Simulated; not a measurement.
System: 2H MoSe₂. Method: r²SCAN+rVV10 (PAW).

Settings: plane-wave cutoff 560 eV, 12×12×4 k mesh (along the axes of the cell as run), Fermi–Dirac smearing 0.01 eV, no spin polarisation, scalar-relativistic PAW data made under PBE.

Cell (relaxed at this level):

```
CELL_PARAMETERS angstrom
      1.65265    -2.86248     0.00000
      1.65265     2.86248     0.00000
      0.00000     0.00000    13.09435
ATOMIC_POSITIONS crystal
  Mo 0.33333 0.66667 0.25000
  Mo 0.66667 0.33333 0.75000
  Se 0.33333 0.66667 0.87657
  Se 0.66667 0.33333 0.37657
  Se 0.66667 0.33333 0.12343
  Se 0.33333 0.66667 0.62343
```

### Question
What does this level give for the pressure derivative B′ of the bulk modulus, smallest direct gap on the k points sampled and direct gap at Γ?

### Answer

- pressure derivative B′ of the bulk modulus = 12.8
- smallest direct gap on the k points sampled = 1.49 eV
- direct gap at Γ = 2.58 eV

Note: the bulk modulus comes from volumes at which shape and atoms were relaxed.

Spin–orbit coupling is not included.

The computed numbers hold no vibrational or temperature effects.

Computing time: about 22 core-minutes (a rough figure).
